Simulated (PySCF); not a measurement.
Noncovalent pair: HCl (SMILES Cl) (first 2 atoms) with HCl (SMILES Cl); geometry from B3LYP-D3(BJ)/def2-TZVP, rigid monomers moved along the line of their centres of mass till Cl1···H4 is 2.24 Å.
(charge 0, multiplicity 1):
```
atom    x (Å)    y (Å)    z (Å)
----  -------  -------  -------
Cl     0.1615   0.4701   0.0703
H     -0.6097  -0.4458  -0.3928
Cl    -0.6369  -0.8900   3.1936
H     -0.2174  -0.2446   2.1607
```

Interaction energies are E(AB) − E(A) − E(B) at the monomers' geometry in the complex; basis-set methods are counterpoise corrected. Rows marked so take none.

Rows in 3-21G, 6-31G* carry no dispersion term and start afresh at each structure (6-31G* with six Cartesian d functions).

Codes used: PySCF for 3-21G rows, 6-31G* rows. Each number belongs to the level named beside it.

Problem. Predict the interaction energy from B3LYP/6-31G*.

Solution. -0.4 kcal/mol

Problem. What is the computed interaction energy (BP86/6-31G* (no counterpoise))?

Solution. -1.0 kcal/mol

Problem. What interaction energy does HF/3-21G (no counterpoise) give?

Solution. -0.1 kcal/mol
